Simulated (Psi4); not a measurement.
# [OF2]+ (SMILES F[O+]F): USCAN/def2-TZVP (sweep point 8)

What is the vertical ionisation energy of [OF2]+ at USCAN/def2-TZVP (sweep point 8)? 

Program for the calculation: Psi4 1.11.

4 further runs of the same task are left out: 4 set aside as unsound or not needed.

## 1. The structure to begin with

[OF2]+: 3 atoms, total charge +1, spin state doublet. As SMILES, `F[O+]F`. The coordinates come from a PBE0-D4/def2-TZVP relaxation.

Bond lengths: F1–O2 1.297 Å, O2–F3 1.297 Å. Angles: F1–O2–F3 108.0°.

## 2. The energy at USCAN/def2-TZVP (sweep point 8)

File calc.in:

```
memory 1.6 GB

molecule system {
  1 2
  F      0.920200    -0.309010     0.473410
  O      0.000640     0.505210     0.055670
  F     -0.920840    -0.196190    -0.529090
  units angstrom
  symmetry c1
}

set reference uks
set puream true
set scf_type pk
set dft_radial_points 250
set dft_spherical_points 1202
set maxiter 100

energy_value = energy("scan/def2-TZVP")
```

On the command line:

```
$ psi4 -n 1 calc.in calc.out
```

calc.out:

```text
[...]
  Running in c1 symmetry.
[...]
  Nuclear repulsion =   79.155290775448890
[...]
  Multiplicity = 2
[...]
  Nalpha       = 13
  Nbeta        = 12
[...]
    Number of basis functions: 93
[...]
   @UKS iter   1:  -274.17463127886919    4.55751e-01   4.83769e-03 ADIIS/DIIS
[...]
   @UKS iter  10:  -274.24296677593941   -1.89791e-08   4.61851e-07 DIIS
[...]
   @S^2 Observed:                7.530855391E-01
[...]
    Orbital Energies [Eh]
    ---------------------
    Alpha Occupied:
       1A    -24.993349     2A    -24.993345     3A    -19.662038
       4A     -1.793288     5A     -1.631136     6A     -1.304388
       7A     -1.023939     8A     -0.983357     9A     -0.966416
      10A     -0.832346    11A     -0.794523    12A     -0.793558
      13A     -0.723860
    Alpha Virtual:
      14A     -0.473803    15A     -0.421469    16A      0.042605
      17A      0.102658    18A      0.103673    19A      0.114204
      20A      0.255257    21A      0.264806    22A      0.296152
      23A      0.299399    24A      0.319050    25A      0.422366
[...]
  @UKS Final Energy:  -274.24296677593941
   => Energetics <=
    Nuclear Repulsion Energy =             79.1552907754488899
    One-Electron Energy =                -528.1583699488877528
    Two-Electron Energy =                 203.6133245431530554
    DFT Exchange-Correlation Energy =     -28.8532121456536004
    Empirical Dispersion Energy =           0.0000000000000000
    VV10 Nonlocal Energy =                  0.0000000000000000
    Total Energy =                       -274.2429667759394079
[...]
 Multipole Moments:
 ------------------------------------------------------------------------------------
     Multipole            Electronic (a.u.)      Nuclear  (a.u.)        Total (a.u.)
 ------------------------------------------------------------------------------------
 L = 1.  Multiply by 2.5417464519 to convert [e a0] to [Debye]
 Dipole X            :         -0.0118336            0.0231422            0.0113087
 Dipole Y            :         -0.2187118            0.4280823            0.2093705
 Dipole Z            :          0.0000000            0.0000000            0.0000000
 Magnitude           :                                                    0.2096757
[...]
```

Wall time 1.9 min (1 thread of Intel Xeon at 2.70GHz, shared host); peak memory 0.96 GiB.

## 3. Singlet [OF2]2+, same level

File calc.in:

```
memory 1600 MB

molecule mol {
  2 1
  F      0.920200    -0.309010     0.473410
  O      0.000640     0.505210     0.055670
  F     -0.920840    -0.196190    -0.529090
  units angstrom
  symmetry c1
}

set basis def2-TZVP
set puream true
set scf_type pk
set dft_radial_points 250
set dft_spherical_points 1202

E, wfn = energy("scan", return_wfn=True)
```

On the command line:

```
$ psi4 -i calc.in -o calc.out -n 1
```

calc.out:

```text
[...]
  Running in c1 symmetry.
[...]
  Nuclear repulsion =   79.155290775448890
[...]
  Multiplicity = 1
[...]
  Nalpha       = 12
  Nbeta        = 12
[...]
    Number of basis functions: 93
[...]
   @RKS iter   1:  -273.08696455720059    1.54342e+00   8.37605e-03 ADIIS/DIIS
[...]
   @RKS iter   9:  -273.32628157934187   -1.15564e-08   1.73157e-07 DIIS
[...]
    Orbital Energies [Eh]
    ---------------------
    Doubly Occupied:
       1A    -25.461576     2A    -25.461573     3A    -20.148797
       4A     -2.221516     5A     -2.052323     6A     -1.712012
       7A     -1.441421     8A     -1.374133     9A     -1.369422
      10A     -1.230596    11A     -1.200991    12A     -1.200385
[...]
  @RKS Final Energy:  -273.32628157934187
   => Energetics <=
    Nuclear Repulsion Energy =             79.1552907754488899
    One-Electron Energy =                -516.9667292363701563
    Two-Electron Energy =                 192.7325880609112687
    DFT Exchange-Correlation Energy =     -28.2474311793318655
    Empirical Dispersion Energy =           0.0000000000000000
    VV10 Nonlocal Energy =                  0.0000000000000000
    Total Energy =                       -273.3262815793418667
[...]
 Multipole Moments:
 ------------------------------------------------------------------------------------
     Multipole            Electronic (a.u.)      Nuclear  (a.u.)        Total (a.u.)
 ------------------------------------------------------------------------------------
 L = 1.  Multiply by 2.5417464519 to convert [e a0] to [Debye]
 Dipole X            :         -0.0107013            0.0231422            0.0124410
 Dipole Y            :         -0.1978164            0.4280823            0.2302659
 Dipole Z            :         -0.0000000            0.0000000           -0.0000000
 Magnitude           :                                                    0.2306017
[...]
```

Run time: 69 s. Hardware: 1 thread of Intel Xeon at 2.70GHz, shared host; peak memory 0.96 GiB.

## 4. Summary of results

Level: USCAN/def2-TZVP (sweep point 8).

| quantity | value |
| --- | --- |
| doublet [OF2]+: total energy | -274.24297 Eh |
| doublet [OF2]+: HOMO energy (highest over α and β) | -19.70 eV |
| doublet [OF2]+: LUMO energy (lowest over α and β) | -17.07 eV |
| doublet [OF2]+: ⟨S²⟩ | 0.753 |
| singlet [OF2]2+: total energy | -273.32628 Eh |
| singlet [OF2]2+: HOMO energy | -32.66 eV |
| singlet [OF2]2+: LUMO energy | -30.17 eV |
| singlet [OF2]2+: HOMO–LUMO gap | 2.49 eV |
| vertical ionisation energy (to the singlet dication) | 24.944 eV |

**Reading.** The vertical ionisation energy comes to 24.94 eV (575 kcal/mol). Only the singlet of the ionised species was computed; a triplet could lie lower.
